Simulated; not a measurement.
Relaxations of different proposals for one formula. Hydrogen isocyanide, drawn as [C-]#[NH+]. Multiplicity 1 throughout.

Atoms are numbered as in this geometry, which each start damages in one way:

```xyz
3

C      1.0935     0.1550     0.0182
N     -0.0542    -0.0008    -0.0001
H     -1.0393    -0.1541    -0.0181
```
Charge 0, spin multiplicity 1.

A. all coordinates scaled by 0.88
B. positions of C1 and N2 exchanged
C. all coordinates scaled by 1.25

Which candidates end with the intended bonds (frozen-core CCSD(T)/def2-TZVP, restricted)?

A, C. The others end as: B → C#N.

```
   first stationary point  ΔE (kcal/mol)
-  ----------------------  -------------
A                 minimum           15.5
B                 minimum            0.0
C                 minimum           15.5
```

ΔE is the electronic energy of the final structure above the lowest one found. Bonds are judged by distance (1.2 times the sum of covalent radii, 1.32 for bridging hydrogen, 1.5 where pieces are held stiffly; atoms across a flat four-ring of two O, N, S or halogen bridges, and doubly bridged s-block atoms, are not joined). A few starts can't show that the lowest structure is among them.
